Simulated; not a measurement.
We consider rock-salt HfC, described by LC-ωPBE (PAW).

The input as run:

Input:
```yaml
crystal:
  lattice:
    - [0.0, 2.2774717593, 2.2774717593]
    - [2.2774717593, 0.0, 2.2774717593]
    - [2.2774717593, 2.2774717593, 0.0]
  atoms:
    - { symbol: Hf, position: [0.0, 0.0, 0.0] }
    - { symbol: C, position: [0.5, 0.5, 0.5] }
basis:
  ecutwfc: 460
  ecutrho_ratio: 4
  xc_grid: 2
kpoints:
  mp_grid: { grid: [10, 10, 10] }
hamiltonian:
  xc: lc_wpbe
  dispersion: none
  pseudopotentials: { kind: paw }
scf:
  occupations: { method: fermi_dirac, width: 0.05 }
  convergence: { dr2_threshold: 0.0000000002 }
output:
  forces: true
  stress: true
  eigenvalues: true
```

Output (set-up and result lines):

```
WARN output.stress: scf.exx.energy_threshold = 1e-6 eV is looser than the 2e-8 eV advised for a stress under a hybrid functional (1e-8 eV for each atom of the …
Crystal: 2 atoms, lattice volume = 23.626 Å³
Basis set: ecut = 460 eV, 531 PW (Γ), exchange–correlation on 48×48×48 points (8 copies of the dense FFT grid, shifted against one another)
Bands: 19, of which v1, the nominal top of the filled ones, is band 15 counted from 1 (14 counted from 0)
Symmetry: 48 space group operations
Space group: Fm-3m (ITA 225), of the structure as read, at distance tolerance 2.9e-5 Å
k-points: 47 of 1000
SCF iter   1: F=—  HF=-15974.067929 eV  |F-HF|=—  |Δ(HF+E_count)|=         —  Δρ=1.39e-3  dr2=2.62e-4
SCF iter   2: F=—  HF=-15974.068250 eV  |F-HF|=—  |Δ(HF+E_count)|=   3.21e-4  Δρ=5.75e-4  dr2=5.12e-5
  ...
SCF 1 converged in 7 iterations: F = -15974.068235 eV  dr2 = 5.48e-12
Crystal: 2 atoms, lattice volume = 23.626 Å³
Initial density: handed on by an earlier stage of this run
Functional: x = pbe(κ = 0.804, μ = 0.2195149727645171) + 1 (exact − pbe) at long range (ω = 0.7558904498503081 Å⁻¹), c = pbe(β = 0.06672455060314922)
SCF 2 converged in 9 iterations: F = -15965.798186 eV  dr2 = 1.95e-12
Crystal: 2 atoms, lattice volume = 23.626 Å³
SCF 3 converged in 8 iterations: F = -15965.907122 eV  dr2 = 2.36e-12
Crystal: 2 atoms, lattice volume = 23.626 Å³
SCF 4 converged in 6 iterations: F = -15965.924757 eV  dr2 = 1.75e-11
Crystal: 2 atoms, lattice volume = 23.626 Å³
SCF 5 converged in 5 iterations: F = -15965.928457 eV  dr2 = 4.86e-12
Crystal: 2 atoms, lattice volume = 23.626 Å³
Crystal: 2 atoms, lattice volume = 23.626 Å³
Crystal: 2 atoms, lattice volume = 23.626 Å³
SCF 8 converged in 5 iterations: F = -15965.929518 eV  dr2 = 1.71e-10
Crystal: 2 atoms, lattice volume = 23.626 Å³
Crystal: 2 atoms, lattice volume = 23.626 Å³
SCF iter   4: F=—  HF=-15965.933157 eV  |F-HF|=—  |Δ(HF+E_count)|=  5.66e-10  Δρ=1.17e-6  dr2=2.57e-10
SCF iter   5: F=-15965.933157 eV  HF=-15965.933157 eV  |F-HF|=1.42e-10  |Δ(HF+E_count)|=  3.27e-11  Δρ=7.14e-7  dr2=1.87e-10
SCF 10 converged in 5 iterations: F = -15965.933157 eV  dr2 = 1.87e-10
Free energy (F): -15965.933157 eV
Internal energy: -15965.932325 eV  (E = F + TS)
E sigma→0 (E₀):  -15965.932741 eV
Fermi energy:    20.441085 eV
--- Forces (eV/Å), atoms counted from 1 ---
  atom   1  Hf    -0.00000000    -0.00000000     0.00000000
  atom   2  C      0.00000000    -0.00000000     0.00000000
--- Stress (GPa, compression-positive) ---
       14.630407       0.000000       0.000000
        0.000000      14.630407       0.000000
        0.000000       0.000000      14.630407
  P = ⅓ Tr σ = 14.6304 GPa (146.304 kbar)
```

The cell is one volume of an energy–volume scan, off the minimum.

The PAW data were made under PBE.

Note: the run warned that the count of filled bands differs between k points.

It cost roughly 8 core-minutes of CPU time.
